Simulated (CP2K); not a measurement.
# CH4AlN (SMILES [H]/N=[CH]/[AlH2]): GFN1-xTB

What is the energy change on altering one bond length of CH4AlN at GFN1-xTB? 

The calculation is run with CP2K 2026.2.

3 further runs of the same task are left out: 3 set aside as unsound or not needed.

## 1. The system as given

CH4AlN: 7 atoms, total charge 0, spin state singlet. SMILES: `[H]/N=[CH]/[AlH2]`. The shape comes from a force field and isn't a relaxed structure.

Bond lengths: N1–C2 1.260 Å, C2–Al3 1.939 Å, N1–H4 1.003 Å, C2–H5 1.103 Å, Al3–H6 1.606 Å, Al3–H7 1.641 Å. Angles: N1–C2–Al3 118.7°, N1–C2–H5 121.6°, Al3–C2–H5 119.7°, C2–N1–H4 117.1°, C2–Al3–H6 121.4°, C2–Al3–H7 121.2°, H6–Al3–H7 117.4°.

## 2. A single-point energy at GFN1-xTB

The input, molecule.pdb:

```
HETATM    1 N    MOL A   1      -1.420  -0.700  -0.009  1.00  0.00           N
HETATM    2 C    MOL A   1      -0.401  -0.188  -0.544  1.00  0.00           C
HETATM    3 Al   MOL A   1       1.018   0.472   0.600  1.00  0.00          AL
HETATM    4 H    MOL A   1      -2.159  -0.991  -0.621  1.00  0.00           H
HETATM    5 H    MOL A   1      -0.280  -0.153  -1.640  1.00  0.00           H
HETATM    6 H    MOL A   1       0.890   0.432   2.200  1.00  0.00           H
HETATM    7 H    MOL A   1       2.414   1.060  -0.032  1.00  0.00           H
END
```

The input, mol.inp:

```
&GLOBAL
    PROJECT_NAME mol
    RUN_TYPE ENERGY
    PRINT_LEVEL MEDIUM
&END GLOBAL

&FORCE_EVAL
    METHOD QS
    &DFT
        CHARGE 0
        MULTIPLICITY 1
        &QS
            METHOD XTB
            EPS_DEFAULT 1.0E-10
            &XTB
                GFN_TYPE 1
                CHECK_ATOMIC_CHARGES F
            &END XTB
        &END QS
        &POISSON
            PERIODIC NONE
            POISSON_SOLVER ANALYTIC
        &END POISSON
        &SCF
            SCF_GUESS ATOMIC
            EPS_SCF 1.0E-06
            MAX_SCF 50
            &OT ON
                MINIMIZER DIIS
                PRECONDITIONER FULL_ALL
            &END OT
            &OUTER_SCF
                EPS_SCF 1.0E-06
                MAX_SCF 5
            &END OUTER_SCF
        &END SCF
        &PRINT
            &MOMENTS
                PERIODIC F
                REFERENCE COM
                MAX_MOMENT 1
            &END MOMENTS
            &MO_CUBES
                NLUMO 3
                NHOMO -1
                WRITE_CUBE F
            &END MO_CUBES
            &HIRSHFELD OFF
            &END HIRSHFELD
        &END PRINT
    &END DFT
    &SUBSYS
        &CELL
            ABC [angstrom] 12.6 10.1 11.8
            PERIODIC NONE
        &END CELL
        &TOPOLOGY
            COORD_FILE_NAME molecule.pdb
            COORD_FILE_FORMAT PDB
            CONN_FILE_FORMAT OFF
            &CENTER_COORDINATES
            &END CENTER_COORDINATES
        &END TOPOLOGY
    &END SUBSYS
&END FORCE_EVAL
```

Command:

```bash
$ OMP_NUM_THREADS=1 cp2k.psmp -i mol.inp > mol.out 2>&1
```

The program printed:

```text
CP2K| version string:                                       CP2K version 2026.2
[...]
 GLOBAL| Method name                                                        CP2K
[...]
 GLOBAL| Run type                                                         ENERGY
[...]
                             - Atoms:                                          7
[...]
                             - Spherical basis functions:                     25
[...]
 Number of electrons:                                                         16
[...]
     1 OT DIIS     0.15E+00    0.0     0.10666443        -8.6122242894 -8.61E+00
[...]
    10 OT DIIS     0.15E+00    0.0     0.00000077        -8.6789110617 -1.69E-10
  *** SCF run converged in    10 steps ***
[...]
 TB_DIPOLE| Moment [Debye]         -0.48371650      -0.11241082      -1.28276511
 TB_DIPOLE| Derivative [a.u.]       0.00000000       0.00000000       0.00000000
[...]
 ENERGY| Total FORCE_EVAL ( QS ) energy [hartree]             -8.678911061739297
[...]
```

It took 1 s on 1 thread of Intel Xeon Platinum 8488C (Sapphire Rapids), shared host; peak memory 0.19 GiB.

## 3. The distorted shape at the same level

The input, molecule.pdb:

```
HETATM    1 N    MOL A   1      -1.272  -0.642   0.114  1.00  0.00           N
HETATM    2 C    MOL A   1      -0.253  -0.130  -0.422  1.00  0.00           C
HETATM    3 Al   MOL A   1       1.166   0.531   0.722  1.00  0.00          AL
HETATM    4 H    MOL A   1      -2.159  -0.991  -0.621  1.00  0.00           H
HETATM    5 H    MOL A   1      -0.133  -0.094  -1.518  1.00  0.00           H
HETATM    6 H    MOL A   1       1.038   0.490   2.323  1.00  0.00           H
HETATM    7 H    MOL A   1       2.562   1.118   0.091  1.00  0.00           H
END
```

The input, run.inp:

```
&FORCE_EVAL
  METHOD QS
  &DFT
    CHARGE 0
    MULTIPLICITY 1
    &QS
      METHOD XTB
      EPS_DEFAULT 1.0E-10
      &XTB
        GFN_TYPE 1
        CHECK_ATOMIC_CHARGES F
      &END XTB
    &END QS
    &POISSON
      PERIODIC NONE
      POISSON_SOLVER ANALYTIC
    &END POISSON
    &SCF
      SCF_GUESS ATOMIC
      EPS_SCF 1.0E-06
      MAX_SCF 50
      &OT ON
        MINIMIZER DIIS
        PRECONDITIONER FULL_ALL
      &END OT
      &OUTER_SCF
        EPS_SCF 1.0E-06
        MAX_SCF 5
      &END OUTER_SCF
    &END SCF
    &PRINT
      &MOMENTS
        PERIODIC F
        REFERENCE COM
        MAX_MOMENT 1
      &END MOMENTS
      &MO_CUBES
        NLUMO 3
        NHOMO -1
        WRITE_CUBE F
      &END MO_CUBES
      &HIRSHFELD OFF
      &END HIRSHFELD
    &END PRINT
  &END DFT
  &SUBSYS
    &CELL
      ABC [angstrom] 12.7 10.1 11.8
      PERIODIC NONE
    &END CELL
    &TOPOLOGY
      COORD_FILE_NAME molecule.pdb
      COORD_FILE_FORMAT PDB
      CONN_FILE_FORMAT OFF
      &CENTER_COORDINATES
      &END CENTER_COORDINATES
    &END TOPOLOGY
  &END SUBSYS
&END FORCE_EVAL

&GLOBAL
  PROJECT_NAME run
  RUN_TYPE ENERGY
  PRINT_LEVEL MEDIUM
&END GLOBAL
```

Command:

```bash
$ OMP_NUM_THREADS=1 cp2k.psmp -i run.inp -o run.out
```

The program printed:

```text
CP2K| version string:                                       CP2K version 2026.2
[...]
 GLOBAL| Method name                                                        CP2K
[...]
 GLOBAL| Run type                                                         ENERGY
[...]
                             - Atoms:                                          7
[...]
                             - Spherical basis functions:                     25
[...]
 Number of electrons:                                                         16
[...]
     1 OT DIIS     0.15E+00    0.0     0.11334292        -8.5902396339 -8.59E+00
[...]
    10 OT DIIS     0.15E+00    0.0     0.00000099        -8.6643666368 -1.56E-10
  *** SCF run converged in    10 steps ***
[...]
 TB_DIPOLE| Moment [Debye]         -0.36297694      -0.05523383      -1.25542105
 TB_DIPOLE| Derivative [a.u.]       0.00000000       0.00000000       0.00000000
[...]
 ENERGY| Total FORCE_EVAL ( QS ) energy [hartree]             -8.664366636845047
[...]
```

It took 1.1 s on 1 thread of Intel Xeon Platinum 8488C (Sapphire Rapids), shared host; peak memory 0.19 GiB.

## 4. Results

At GFN1-xTB:

| quantity | value |
| --- | --- |
| first shape: total energy | -8.67891 Eh |
| first shape: dipole moment (from atomic charges alone) | 1.38 D |
| first shape: HOMO energy | -10.84 eV |
| first shape: dispersion energy | -4.00 kJ/mol |
| distorted shape: total energy | -8.66437 Eh |
| distorted shape: dipole moment (from atomic charges alone) | 1.31 D |
| distorted shape: HOMO energy | -10.90 eV |
| distorted shape: dispersion energy | -3.99 kJ/mol |
| energy change with the N1–H4 bond stretched from 1.003 to 1.204 Å | 0.396 eV |

What this shows: With the N1–H4 bond stretched from 1.003 to 1.204 Å the energy rises by 0.40 eV (38.2 kJ/mol). The first shape isn't relaxed at this level, so the change isn't measured from a minimum. The dipole (first shape) comes from point charges on the atoms alone, without atomic dipoles, so it is partial. The dipole (distorted shape) comes from point charges on the atoms alone, without atomic dipoles, so it is partial.
